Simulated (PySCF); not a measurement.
Donors bound to Zr(F)4. Gas-phase values, no solvent. One relaxed conformer stands for each flexible species; it need not be the lowest. Strings in code marks are SMILES.

The LUMO from two functionals at the same geometries (BP86-D3(BJ)/def2-SVP), both in PySCF: PBE-D3(BJ)/def2-TZVP and B3LYP-D3(BJ)/def2-TZVP. B3LYP has the VWN-RPA correlation part, as in Gaussian. 

```
species                              PBE-D3(BJ)/def2-TZVP (eV)
-----------------------------------  -------------------------
free Lewis acid ([Zr(F)4])                               -2.36
adduct with H2O                                          -1.87
adduct with CH3OH ([Zr(F)4(CH3OH)])                      -1.70
free base pyridine (`c1ccncc1`)                          -1.86
adduct with CH3CN                                        -2.21
```

**Question.** What does B3LYP-D3(BJ)/def2-TZVP give for each?

**Answer.** 
- free Lewis acid ([Zr(F)4]): -1.79
- adduct with H2O: -1.29
- adduct with CH3OH ([Zr(F)4(CH3OH)]): -1.10
- free base pyridine (`c1ccncc1`): -1.12
- adduct with CH3CN: -1.52
Over these rows, drawn at random from the members with no instability flagged (it was tested for open shells, ions and some series alone), PBE minus B3LYP-D3(BJ): mean -0.64 eV, from -0.74 eV to -0.58 eV.
